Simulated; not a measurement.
```yaml
crystal:
  periodic: [false, false, false]
  atoms:
    - {symbol: O, position_ang: [-0.323098, -0.902863, -0.857348]}
    - {symbol: N, position_ang: [-0.179378, 0.015987, -0.131439]}
    - {symbol: O, position_ang: [-0.804348, 1.003316, 0.031267]}
    - {symbol: Cl, position_ang: [1.306824, -0.116439, 0.957531]}
basis:
  gaussian: {orbitals: def2-mTZVP, nuclear_model: gaussian}
magnetization: {spin_polarized: true, initial_magnetization: 0}
hamiltonian: {xc: {name: HF}}
correlation: {method: mp2, frozen_orbitals: {O: 0}}
output: {forces: true}
```

```sh
$ dft run in.yaml --threads 2 --pin off --events-out ev --progress --plain --max-ram 32768MiB --backend cpu
```

It prints (some lines left out):

```
Functional definition: HF
Error: "frozen_orbitals" has no count for N
```

Q: Something in this input is off. What?

A: Frozen orbitals are typed for one element alone, and the program wants a count for each. The program refused the input.
